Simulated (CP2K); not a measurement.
# CH5NSi (SMILES C[Si]N) at PBE0/TZV2P-MOLOPT-PBE0-GTH (core potential)

Aim: the energy change on altering one bond length of CH5NSi at PBE0/TZV2P-MOLOPT-PBE0-GTH (core potential), from 2 runs. 

Program for the calculation: CP2K 2026.2.

### Step 1. Starting point

CH5NSi has 8 atoms, charge 0, and is taken as a singlet. As SMILES, `C[Si]N`. Geometry: relaxed at PBE0-D4/def2-TZVP. This is one conformer, not always the lowest.

Bond lengths: C1–Si2 1.904 Å, Si2–N3 1.709 Å, C1–H4 1.094 Å, C1–H5 1.094 Å, C1–H6 1.098 Å, N3–H7 1.008 Å, N3–H8 1.010 Å. Angles: C1–Si2–N3 98.7°, Si2–C1–H4 115.0°, Si2–C1–H5 110.7°, Si2–C1–H6 107.9°, Si2–N3–H7 121.7°, Si2–N3–H8 126.1°, H4–C1–H5 108.8°, H4–C1–H6 108.0°, H5–C1–H6 106.1°, H7–N3–H8 112.1°.

### Step 2. The energy at PBE0/TZV2P-MOLOPT-PBE0-GTH (core potential)

gas.inp

```
&GLOBAL
   PROJECT gas
   RUN_TYPE ENERGY
   PRINT_LEVEL MEDIUM
&END
&FORCE_EVAL
   METHOD QS
   &DFT
      BASIS_SET_FILE_NAME BASIS_MOLOPT_UZH
      BASIS_SET_FILE_NAME BASIS_ADMM_UZH
      POTENTIAL_FILE_NAME POTENTIAL_UZH
      CHARGE 0
      MULTIPLICITY 1
      &QS
         METHOD GPW
         EPS_DEFAULT 1.0E-10
      &END
      &MGRID
         CUTOFF 400
         REL_CUTOFF 50
         NGRIDS 4
      &END
      &POISSON
         PERIODIC NONE
         POISSON_SOLVER MULTIPOLE
      &END
      &SCF
         SCF_GUESS ATOMIC
         EPS_SCF 1.0E-06
         MAX_SCF 40
         &OT ON
            MINIMIZER CG
            PRECONDITIONER FULL_ALL
         &END
         &OUTER_SCF
            EPS_SCF 1.0E-06
            MAX_SCF 5
         &END
      &END
      &XC
         &XC_FUNCTIONAL
            &PBE
               SCALE_X 0.75
               SCALE_C 1.0
            &END
         &END
         &HF
            FRACTION 0.25
            &SCREENING
               EPS_SCHWARZ 1.0E-09
               SCREEN_ON_INITIAL_P F
            &END
            &INTERACTION_POTENTIAL
               POTENTIAL_TYPE COULOMB
            &END
            &MEMORY
               MAX_MEMORY 1050
            &END
         &END
      &END
      &AUXILIARY_DENSITY_MATRIX_METHOD
         ADMM_TYPE ADMMS
         EXCH_CORRECTION_FUNC PBEX
      &END
      &PRINT
         &MOMENTS
            PERIODIC F
            REFERENCE COM
            MAX_MOMENT 1
         &END
         &MO_CUBES
            NLUMO 3
            NHOMO -1
            WRITE_CUBE F
         &END
         &HIRSHFELD OFF
         &END
      &END
   &END
   &SUBSYS
      &CELL
         ABC [angstrom] 10.1 10.3 9.6
         PERIODIC NONE
      &END
      &COORD
         UNIT bohr
         C     -1.2472192     1.5584571    -1.0433178
         Si     1.8213180     1.2355029     0.8082359
         N      1.7616027    -1.9547327     1.3052338
         H     -1.9396149    -0.1923741    -1.8978519
         H     -1.0629709     2.9921923    -2.5210836
         H     -2.7049540     2.2582227     0.2568138
         H      3.1203158    -2.8381797     2.3056548
         H      0.4255663    -3.1666141     0.6808683
      &END
      &TOPOLOGY
         &CENTER_COORDINATES
         &END
      &END
      &KIND C
         BASIS_SET ORB TZV2P-MOLOPT-PBE0-GTH-q4
         BASIS_SET AUX_FIT admm-tzp-q4
         POTENTIAL GTH-PBE0-q4
      &END
      &KIND Si
         BASIS_SET ORB TZV2P-MOLOPT-PBE0-GTH-q4
         BASIS_SET AUX_FIT admm-tzp-q4
         POTENTIAL GTH-PBE0-q4
      &END
      &KIND N
         BASIS_SET ORB TZV2P-MOLOPT-PBE0-GTH-q5
         BASIS_SET AUX_FIT admm-tzp-q5
         POTENTIAL GTH-PBE0-q5
      &END
      &KIND H
         BASIS_SET ORB TZV2P-MOLOPT-PBE0-GTH-q1
         BASIS_SET AUX_FIT admm-tzp-q1
         POTENTIAL GTH-PBE0-q1
      &END
   &END
&END
```

Command:

```sh
$ OMP_NUM_THREADS=1 cp2k.psmp -i gas.inp > gas.out 2>&1
```

The log of the run:

```text
CP2K| version string:                                       CP2K version 2026.2
[...]
 GLOBAL| Method name                                                        CP2K
[...]
 GLOBAL| Run type                                                         ENERGY
[...]
 DFT| Spin restricted Kohn-Sham (RKS) calculation                            RKS
 DFT| Multiplicity                                                             1
[...]
 DFT| Charge                                                                   0
[...]
 FUNCTIONAL| PBE:
 QS| Method:                                                                 GPW
[...]
 QS| Density cutoff [a.u.]:                                                200.0
[...]
 QS| Relative density cutoff [a.u.]:                                        25.0
[...]
                             - Atoms:                                          8
[...]
                             - Spherical basis functions:                    157
[...]
 Number of electrons:                                                         18
[...]
     1 OT CG       0.15E+00    3.2     0.12503497       -20.7012261678 -2.07E+01
[...]
    17 OT CG       0.12E+00    2.1     0.00000063       -22.5228122347 -1.91E-10
  *** SCF run converged in    17 steps ***
[...]
  Overlap energy of the core charge distribution:               0.00000114565444
  Self energy of the core charge distribution:                -55.25199339183438
  Core Hamiltonian energy:                                     16.13843444012735
  Hartree energy:                                              23.82819891326917
  Exchange-correlation energy:                                 -5.57517432066287
  Hartree-Fock Exchange energy:                                -1.66227902122117
  Total energy:                                               -22.52281223466747
[...]
                     Mulliken Population Analysis
 #  Atom  Element  Kind  Atomic population                           Net charge
       1     C        1          4.354430                             -0.354430
       2     Si       2          3.695622                              0.304378
       3     N        3          5.335966                             -0.335966
       4     H        4          0.946584                              0.053416
       5     H        4          0.931591                              0.068409
       6     H        4          0.927560                              0.072440
       7     H        4          0.897146                              0.102854
       8     H        4          0.911101                              0.088899
 # Total charge                             18.000000                 -0.000000
[...]
  Dipole moment [Debye]
    X= -0.9292486E+00 Y= -0.1891869E+01 Z= -0.2244231E+00  Total=      2.1196785
[...]
 WARNING : did not converge in ot_eigensolver
 number of iterations          299  exceeded maximum
 current gradient / target gradient   1.1808803952475524E-003  /    1.0000000000000001E-005
[...]
 HOMO - LUMO gap [eV] :    5.032983
 ENERGY| Total FORCE_EVAL ( QS ) energy [hartree]            -22.522812234667473
[...]
```

It took 60 s on 1 thread of Arm Neoverse V2, shared host; peak memory 0.92 GiB.

### Step 3. The distorted shape, same level

qs.inp

```
&GLOBAL
   PROJECT qs
   RUN_TYPE ENERGY
   PRINT_LEVEL MEDIUM
&END GLOBAL

&FORCE_EVAL
   METHOD QUICKSTEP
   &DFT
      BASIS_SET_FILE_NAME BASIS_MOLOPT_UZH
      BASIS_SET_FILE_NAME BASIS_ADMM_UZH
      POTENTIAL_FILE_NAME POTENTIAL_UZH
      &QS
         METHOD GPW
         EPS_DEFAULT 1.0E-10
      &END QS
      ! plane-wave cutoff in Ry
      &MGRID
         CUTOFF 400
         REL_CUTOFF 50
         NGRIDS 4
      &END MGRID
      ! cluster boundary conditions
      &POISSON
         PERIODIC NONE
         POISSON_SOLVER MULTIPOLE
      &END POISSON
      &SCF
         SCF_GUESS ATOMIC
         EPS_SCF 1.0E-06
         MAX_SCF 40
         &OT
            MINIMIZER DIIS
            PRECONDITIONER FULL_SINGLE_INVERSE
         &END OT
         &OUTER_SCF
            EPS_SCF 1.0E-06
            MAX_SCF 8
         &END OUTER_SCF
      &END SCF
      ! exchange and correlation
      &XC
         &XC_FUNCTIONAL
            &PBE
               SCALE_X 0.75
               SCALE_C 1.0
            &END PBE
         &END XC_FUNCTIONAL
         ! exact exchange
         &HF
            FRACTION 0.25
            &SCREENING
               EPS_SCHWARZ 1.0E-09
            &END SCREENING
            &MEMORY
               MAX_MEMORY 1050
            &END MEMORY
         &END HF
      &END XC
      &AUXILIARY_DENSITY_MATRIX_METHOD
         ADMM_TYPE ADMMS
         EXCH_CORRECTION_FUNC PBEX
      &END AUXILIARY_DENSITY_MATRIX_METHOD
      ! extra output
      &PRINT
         &MOMENTS
            PERIODIC F
            REFERENCE COM
            MAX_MOMENT 1
         &END MOMENTS
         &MO_CUBES
            NLUMO 3
            NHOMO -1
            WRITE_CUBE F
         &END MO_CUBES
         &HIRSHFELD OFF
         &END HIRSHFELD
      &END PRINT
   &END DFT
   ! atoms, cell and kinds
   &SUBSYS
      &CELL
         ABC 10.1 10.5 9.8
         PERIODIC NONE
      &END CELL
      &COORD
         C      4.280100     6.007042     4.522203
         Si     5.903900     5.836142     5.502003
         N      5.872300     4.147942     5.765003
         H      3.913700     5.080542     4.070002
         H      4.406851     6.993358     3.505598
         H      3.508700     6.377342     5.210202
         H      6.591300     3.680443     6.294402
         H      5.165300     3.506642     5.434602
      &END COORD
      &KIND C
         BASIS_SET ORB TZV2P-MOLOPT-PBE0-GTH-q4
         BASIS_SET AUX_FIT admm-tzp-q4
         POTENTIAL GTH-PBE0-q4
      &END KIND
      &KIND Si
         BASIS_SET ORB TZV2P-MOLOPT-PBE0-GTH-q4
         BASIS_SET AUX_FIT admm-tzp-q4
         POTENTIAL GTH-PBE0-q4
      &END KIND
      &KIND N
         BASIS_SET ORB TZV2P-MOLOPT-PBE0-GTH-q5
         BASIS_SET AUX_FIT admm-tzp-q5
         POTENTIAL GTH-PBE0-q5
      &END KIND
      &KIND H
         BASIS_SET ORB TZV2P-MOLOPT-PBE0-GTH-q1
         BASIS_SET AUX_FIT admm-tzp-q1
         POTENTIAL GTH-PBE0-q1
      &END KIND
   &END SUBSYS
&END FORCE_EVAL
```

Command:

```sh
$ OMP_NUM_THREADS=1 cp2k.psmp qs.inp > qs.out
```

The log of the run:

```text
CP2K| version string:                                       CP2K version 2026.2
[...]
 GLOBAL| Method name                                                        CP2K
[...]
 GLOBAL| Run type                                                         ENERGY
[...]
 DFT| Spin restricted Kohn-Sham (RKS) calculation                            RKS
 DFT| Multiplicity                                                             1
[...]
 DFT| Charge                                                                   0
[...]
 FUNCTIONAL| PBE:
 QS| Method:                                                                 GPW
[...]
 QS| Density cutoff [a.u.]:                                                200.0
[...]
 QS| Relative density cutoff [a.u.]:                                        25.0
[...]
                             - Atoms:                                          8
[...]
                             - Spherical basis functions:                    157
[...]
 Number of electrons:                                                         18
[...]
     1 OT DIIS     0.80E-01    3.1     0.13086004       -20.7313693557 -2.07E+01
[...]
    24 OT DIIS     0.80E-01    2.0     0.00000074       -22.4852332082 -1.53E-10
  *** SCF run converged in    24 steps ***
[...]
  Overlap energy of the core charge distribution:               0.00000082728364
  Self energy of the core charge distribution:                -55.25199339183438
  Core Hamiltonian energy:                                     15.90044246858816
  Hartree energy:                                              24.01152949203092
  Exchange-correlation energy:                                 -5.50750363340163
  Hartree-Fock Exchange energy:                                -1.63770897086413
  Total energy:                                               -22.48523320819742
[...]
                     Mulliken Population Analysis
 #  Atom  Element  Kind  Atomic population                           Net charge
       1     C        1          4.381052                             -0.381052
       2     Si       2          3.699695                              0.300305
       3     N        3          5.333357                             -0.333357
       4     H        4          0.935536                              0.064464
       5     H        4          0.926163                              0.073837
       6     H        4          0.916146                              0.083854
       7     H        4          0.895551                              0.104449
       8     H        4          0.912501                              0.087499
 # Total charge                             18.000000                  0.000000
[...]
  Dipole moment [Debye]
    X= -0.9180889E+00 Y= -0.2023164E+01 Z= -0.1002838E+00  Total=      2.2239913
[...]
 HOMO - LUMO gap [eV] :    5.039052
 ENERGY| Total FORCE_EVAL ( QS ) energy [hartree]            -22.485233208197421
[...]
```

Wall time 51 s (1 thread of Arm Neoverse V2, shared host); peak memory 0.94 GiB.

### Step 4. Outcome

Level: PBE0/TZV2P-MOLOPT-PBE0-GTH (core potential).

```
                                                         quantity         value
                                        first shape: total energy  -22.52281 Eh
                                       first shape: dipole moment        2.12 D
                                         first shape: HOMO energy      -6.09 eV
                                         first shape: LUMO energy      -1.06 eV
                                       first shape: HOMO–LUMO gap       5.03 eV
                                    distorted shape: total energy  -22.48523 Eh
                                   distorted shape: dipole moment        2.22 D
                                     distorted shape: HOMO energy      -6.14 eV
                                     distorted shape: LUMO energy      -1.10 eV
                                   distorted shape: HOMO–LUMO gap       5.04 eV
energy change with the C1–H5 bond stretched from 1.094 to 1.422 Å      1.023 eV
```

**Reading.** With the C1–H5 bond stretched from 1.094 to 1.422 Å the energy rises by 1.02 eV (24 kcal/mol).
